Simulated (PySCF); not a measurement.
Donors bound to Al(CH3)3. All species are isolated molecules in the gas phase. One relaxed conformer stands for each flexible species; it need not be the lowest. Strings in code marks are SMILES.

Calculation: PBE-D3(BJ)/def2-TZVP // PBE0-D3(BJ)/def2-SVP in PySCF. Excitations are Tamm–Dancoff values on a coarser integration grid. The basis has no diffuse functions, so Rydberg states are missing or too high.

```tsv
species	S1–T1 gap (TDA) (eV)	HOMO–LUMO gap (eV)	HOMO (eV)
free Lewis acid (`[CH3][Al]([CH3])[CH3]`)	0.28	5.12	-6.27
free base NH3 (`N`)	–	6.26	-6.07
adduct with N(CH3)3 ([Al(CH3)3(N(CH3)3)])	0.06	5.33	-5.51
adduct with CO	–	3.15	___
adduct with NCH ([Al(CH3)3(NCH)])	–	___	___
free base NCH (`C#N`)	–	8.07	___
adduct with CH3CN ([Al(CH3)3(CH3CN)])	–	3.58	-5.30
free base CH3CN (`CC#N`)	–	7.80	-8.07
adduct with H2S ([Al(CH3)3(H2S)])	0.03	4.37	-5.83
free base H2S (`S`)	–	5.71	___
adduct with CH3OH ([Al(CH3)3(CH3OH)])	0.07	4.65	___
adduct with S(CH3)2	0.05	___	-5.65
```

Task: Fill in the missing entries.

Result: 
- adduct with CO, HOMO (eV): -6.14
- adduct with NCH ([Al(CH3)3(NCH)]), HOMO–LUMO gap (eV): 3.21
- adduct with NCH ([Al(CH3)3(NCH)]), HOMO (eV): -5.56
- free base NCH (`C#N`), HOMO (eV): -8.99
- free base H2S (`S`), HOMO (eV): -6.19
- adduct with CH3OH ([Al(CH3)3(CH3OH)]), HOMO (eV): -5.52
- adduct with S(CH3)2, HOMO–LUMO gap (eV): 4.83
